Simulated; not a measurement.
Input file for the program: R-wB97M-V/def2-TZVPPD on NH3 (SMILES N) with ghost functions, monomers drawn apart or pushed together. Files ending in .json are basis or fitting sets from the Basis Set Exchange.

Input:
```yaml
crystal:
  periodic: [false, false, false]
  atoms:
    - {symbol: N, position_ang: [-0.02761160, -0.09532381, 0.64327986]}
    - {symbol: H, position_ang: [0.65504430, 0.24667522, 1.31115156]}
    - {symbol: H, position_ang: [0.41783056, -0.82509455, 0.09884847]}
    - {symbol: H, position_ang: [-0.24275256, 0.66623092, 0.00995532]}
basis:
  gaussian:
    orbitals: def2-TZVPPD.json
    ghost_atoms:
      - {symbol: C, position_ang: [-0.96674183, -0.28949420, 4.85709850]}
      - {symbol: C, position_ang: [0.13500905, 0.22733143, 5.35879609]}
      - {symbol: F, position_ang: [1.15759721, 0.64392504, 4.56917981]}
      - {symbol: H, position_ang: [-1.10275535, -0.40399191, 3.78858706]}
      - {symbol: H, position_ang: [-1.74740814, -0.60376478, 5.53475357]}
      - {symbol: H, position_ang: [0.36271537, 0.38150726, 6.40501017]}
hamiltonian:
  xc: {name: wB97M-V}
scf: {lower_state_search: off}
```

Program output:

```
WARN dft: RAYON_NUM_THREADS=2 ignored (pool sized by the plan → 2); use --threads N
Functional definition: wB97M-V
these checks for a lower state are left out or cut short: stability, starts, cluster_reference, orbital_swaps, neighbouring_geometries, increment
integrals: 0.17 GiB planned
1016 factors; their error is unknown
integrals: 0.20 GiB planned
338 factors; integrals over basis functions are off by at most 4.0e-5 eV
mean field: 1.44 GiB planned
mean field evaluation 1: about -1535.2551 eV, gradient 4.5e1 eV
mean field evaluation 2: about -1535.5098 eV, gradient 4.2e1 eV
mean field evaluation 4: about -1538.8905 eV, gradient 2.4e-1 eV
mean field evaluation 8: about -1538.8893 eV, gradient 2.6e-2 eV
mean field -1538.88934412 eV, -56.5531402999 hartree, gradient 4.6e-6 eV, S^2 0.000000; 0 other end points of the search recorded, 0 dependent functions left out
reference -1538.88938488 eV, -56.5531417976 hartree; 5, 5 occupied and 248, 248 virtual orbitals, 1016 factors
Total energy: -1538.88938488 eV, -56.5531417976 hartree
Checks for a lower state left out: stability, starts, cluster_reference, orbital_swaps, neighbouring_geometries, increment
```

Self-consistency was reached.

Cost: around 2.8 core-seconds (rough).
